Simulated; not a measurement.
Reactions of `FC=CF`.

Calculated with an electronic-structure code (gas phase, PBE0-D4/def2-TZVP geometries, no zero-point term in ΔE). CCSD(T)/CBS is the MP2 limit (def2-TZVPP, def2-QZVPP) plus CCSD(T) − MP2 in def2-TZVPP, frozen cores. This one scheme is used for every species, atoms too. Double bonds are as drawn, so ΔE can hold a change between cis and trans. No spin–orbit coupling; open shells (•) take unrestricted orbitals. Spin–orbit coupling would lower the free atoms: a little for C, F. Each species was taken in one conformer, which may not be the lowest.

(1) Order these by ΔE at CCSD(T)/CBS, lowest first. (Estimate.)
A. `F/C=C/F` → `C=C(F)F`
B. `F/C=C/F` → 2 C• + 2 F• + 2 H•
C. `F/C=C/F` + `FCF` → `F/C=C/C(F)F` + H–F
D. `F/C=C/F` + H₂O → `O/C=C\F` + H–F
E. `F/C=C/F` → `F/C=C\F`

Largest T1 diagnostic: 0.013, for `O/C=C\F`.

Results:

(1) C (-84.1 kJ/mol), A (-43.1 kJ/mol), D (-32.5 kJ/mol), E (-4.0 kJ/mol), B (+2402.5 kJ/mol).

Wall times of runs on species here: PBE0-D4/def2-TZVP vibrational analysis (8 runs), 0.8 to 81 s each. They ran on 2 to 4 threads of various Arm Neoverse and Intel Xeon processors (where recorded). Some shared hosts; development build.
